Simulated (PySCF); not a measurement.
EPR parameters of C4H9OS

C4H9OS (doublet state).
Geometry (GFN2-xTB, Å), atoms numbered from 1 in this order:
```
atom  x, y, z in Å
C1     2.3083    0.0452   -0.8780
C2     1.3146    0.9588   -0.2897
O3    -0.0256    0.5895   -0.5310
C4    -0.4206   -0.5782    0.1550
C5    -1.8700   -0.8677   -0.1890
S6    -2.9727    0.4423    0.4413
H7     2.0423   -0.5655   -1.7177
H8     3.3311    0.0962   -0.5642
H9     1.4894    1.0725    0.7960
H10    1.3973    1.9681   -0.7317
H11    0.2079   -1.4314   -0.1430
H12   -0.3095   -0.4328    1.2414
H13   -2.2007   -1.7924    0.2796
H14   -1.9996   -0.9305   -1.2688
H15   -2.2965    1.4339   -0.1277
```

The hyperfine couplings belong to this conformer and change with its torsions.

The species is `[CH2]COCCS` [radical].

The calculation used PySCF, UKS B3LYP, pcH-1 on C H O S, non-relativistic, mean-field spin-orbit, GIAO. Geometry: GFN2-xTB, one conformer, isolated molecule. A GFN2-xTB geometry isn't a minimum of the functional, and hyperfine couplings can be far from their values at a DFT geometry. The SCF solution wasn't tested for stability.

```
g1, g2, g3                      : 2.00226, 2.00272, 2.00290
g_iso                           : 2.00263
Form of g                       : rhombic: the two nearest values differ by 28 % of g3 − g1
⟨S²⟩                            : 0.7536 (exact 0.7500)
α and β electrons               : 29, 28
HOMO–LUMO gap, α and β orbitals : 6.91, 4.38 eV
Total energy                    : -631.20357 Eh
Basis functions                 : 250
```

Isotropic coupling and dipolar principal values T1 to T3, in MHz:

```
atom  isotope  a_iso  of which spin–orbit     T1     T2     T3  Mulliken spin population
  C1      13C   92.2                 -0.1  -81.4  -80.9  162.3                      1.07
  C2      13C  -36.7                  0.0   -2.9   -0.5    3.3                     -0.08
  O3      17O  -10.3                  0.0   -2.6    1.0    1.6                      0.00
  C4      13C    0.0                  0.0   -1.8   -0.1    1.9                      0.01
  C5      13C   -0.3                  0.0   -0.3   -0.2    0.5                      0.00
  S6      33S    0.1                  0.0   -0.3   -0.2    0.5                      0.00
  H7       1H  -60.7                  0.0  -39.3   -0.3   39.6                     -0.04
  H8       1H  -63.0                  0.0  -39.2   -0.5   39.7                     -0.04
  H9       1H   69.7                  0.0   -5.5   -4.6   10.1                      0.03
 H10       1H  157.0                  0.0   -6.5   -2.0    8.5                      0.06
 H11       1H    2.8                  0.0   -5.3   -3.2    8.5                      0.00
 H12       1H   -0.4                  0.0   -2.0   -1.7    3.6                      0.00
 H13       1H    0.9                  0.0   -0.7   -0.6    1.3                      0.00
 H14       1H    0.0                  0.0   -0.9   -0.8    1.7                      0.00
 H15       1H    0.0                  0.0   -0.8   -0.6    1.3                      0.00
```

The Mulliken spin populations are largest on C1 (+1.07), C2 (-0.08) and H10 (+0.06). No atom but C1 exceeds +0.15. The angles at C1 add up to 359.4°, so it is planar; its axial dipolar tensor and the negative couplings of its protons fit spin in a p orbital normal to that plane.

Axes: g2 points within 13° of the C1–C2 bond.

Under fast tumbling the dipolar parts average out, and these isotropic splittings remain: 2 × 1H (H9/H10, I = 1/2, 3 lines) with 4.04 mT, 2 × 1H (H7/H8, I = 1/2, 3 lines) with 2.21 mT and 2 × 1H (H11/H12, I = 1/2, 3 lines) with 0.04 mT.

Nuclei that the bonding pattern makes equivalent are averaged, as if the motion that swaps them (rotation, inversion, ring flip) were fast. The 1H value of +113.3 MHz is a mean of couplings from 69.7 to 157.0 MHz in this one geometry, not an average over conformers.

The 17O coupling of O3 (-10.3 MHz) shows only in satellite lines or after enrichment, since that isotope makes up about 0.038 % of natural oxygen.

The 13C coupling of C1 (92.2 MHz) shows only in satellite lines or after enrichment, since that isotope makes up about 1.07 % of natural carbon.

β density exceeds α density at some nuclei, such as C2 (-0.0326) and H7/H8 (-0.0138), spin density in bohr⁻³. In a single determinant that takes different orbitals for the two spins, that is spin polarisation.

Run time: the PySCF run behind this (15 atoms in its input) took 46 s on one thread of Arm Neoverse V2, with a peak memory of 0.89 GiB. The host was shared, so the time is rough.
